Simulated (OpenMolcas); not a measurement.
# A workflow on CH6Al− (SMILES [CH3][AlH3-])

We compute a series of 18 runs (HF/ANO-L-VDZP, CASSCF(6,5)/ANO-L-VDZP, CASPT2[IPEA 0](6,5)/ANO-L-VDZP, CASPT2(6,5)/ANO-L-VDZP, MRCI(6,5)/ANO-L-VDZP, PC-NEVPT2(6,5)/ANO-L-VDZP, MC-PDFT[tBLYP](6,5)/ANO-L-VDZP, RASSCF(6,9)/ANO-L-VDZP, and more) of CH6Al. 

The calculation is run with OpenMolcas 26.06.

## (1) Starting point

CH6Al−: 8 atoms, total charge -1, spin state singlet. As SMILES, `[CH3][AlH3-]`. The shape comes from GFN2-xTB, which is rough for such elements, and wasn't checked as a minimum.

Bond lengths: C1–Al2 2.053 Å, C1–H3 1.101 Å, C1–H4 1.101 Å, C1–H5 1.101 Å, Al2–H6 1.627 Å, Al2–H7 1.627 Å, Al2–H8 1.627 Å. Some angles: C1–Al2–H6 110.0°, C1–Al2–H7 109.9°, C1–Al2–H8 109.9°, Al2–C1–H3 113.6°, Al2–C1–H4 113.4°, Al2–C1–H5 113.6°, H6–Al2–H7 109.0°, H6–Al2–H8 109.0°, H7–Al2–H8 109.0°, H3–C1–H4 105.1°.

## (2) The energy at HF/ANO-L-VDZP (run 1)

The input, step1.input:

```
* CH6Al Hartree-Fock
>>> EXPORT MOLCAS_PRINT=2

&GATEWAY
 Coord
 8
 angstrom
 C       -0.185370       0.110880      -1.047660
 Al       0.169610      -0.101930       0.963040
 H       -0.521810      -0.816370      -1.536220
 H        0.700640       0.430360      -1.617480
 H       -0.960790       0.856480      -1.281010
 H       -0.795660       0.899680       1.806550
 H        1.722010       0.255820       1.292680
 H       -0.128620      -1.634930       1.420110
 Basis
 ANO-L-VDZP
 Group
 NoSym

&SEWARD

&SCF
 Charge
 -1
 PrOrbitals
 1 2
```

Run with:

```console
$ export MOLCAS_MEM=1860
$ pymolcas step1.input > step1.log
```

The program printed, cut to the lines that bear on the results:

```text
--- Start Module: gateway ---
[...]
--- Stop Module: gateway /rc=_RC_ALL_IS_WELL_ ---
--- Start Module: seward ---
[...]
      Basis functions           62
--- Stop Module: seward /rc=_RC_ALL_IS_WELL_ ---
[...]
--- Start Module: scf ---
[...]
       Convergence after  14 Iterations
[...]
::    Total SCF energy                               -283.2966891635
[...]
      Total spin, S                                     0.0000000000
[...]
      Total electronic charge=   26.000000
      Total            charge=   -1.000000
[...]
      Dipole Moment (debye):
      Origin of the operator (angstrom)=    0.0526   -0.0317    0.2998
                   X= -5.3786E-01               Y=  3.2541E-01               Z= -3.0409E+00           Total=  3.1052E+00
      Center of Charge (angstrom)
[...]
--- Stop Module: scf /rc=_RC_ALL_IS_WELL_ ---
[...]
```

Wall time 6 s (1 thread of Arm Neoverse V1, shared host); peak memory 0.4 GiB.

## (3) A single-point energy at CASSCF(6,5)/ANO-L-VDZP (run 2)

The input, step2.input:

```
>>> EXPORT MOLCAS_PRINT=2

&GATEWAY
 Coord
 8
 angstrom
 C       -0.185370       0.110880      -1.047660
 Al       0.169610      -0.101930       0.963040
 H       -0.521810      -0.816370      -1.536220
 H        0.700640       0.430360      -1.617480
 H       -0.960790       0.856480      -1.281010
 H       -0.795660       0.899680       1.806550
 H        1.722010       0.255820       1.292680
 H       -0.128620      -1.634930       1.420110
 Basis = ANO-L-VDZP
 Group = NoSym

&SEWARD

&RASSCF
 FileOrb = $CurrDir/step1.ScfOrb
 Spin = 1
 Nactel = 6 0 0
 Inactive = 10
 Ras2 = 5
 OrbListing = Nothing
```

Run with:

```console
$ export MOLCAS_MEM=1860
$ pymolcas step2.input > step2.log
```

The program printed, cut to the lines that bear on the results:

```text
--- Start Module: gateway ---
[...]
      Basis functions           62
[...]
      Number of active orbitals                  5
[...]
      Spin quantum number                      0.0
[...]
      Active orbitals                            5
[...]
      Number of CSFs                            50
[...]
      Number of root(s) required                 1
[...]
      Convergence after 24 iterations
[...]
      printout of CI-coefficients larger than  0.05 for root  1
      energy=    -283.321768
      conf/sym  11111     Coeff  Weight
             1  22200  -0.99068 0.98145
             3  22020   0.05300 0.00281
            10  2udud  -0.09215 0.00849
            23  20220   0.06070 0.00368
      Natural orbitals and occupation numbers for root  1
      sym 1:   1.999910   1.979417   1.983407   0.021697   0.015570
      ************************************************************************************************************************
      *                                                    Final results                                                     *
[...]
::    RASSCF root number  1 Total energy:   -283.32176772
[...]
      Total electronic charge=   26.000000
      Total            charge=   -1.000000
[...]
```

It took 7.5 s on 1 thread of Arm Neoverse V1, shared host; peak memory 0.4 GiB.

Runs 3 to 13 aren't shown in full; the table further down has their settings and results.

[end of part 1 of 3]
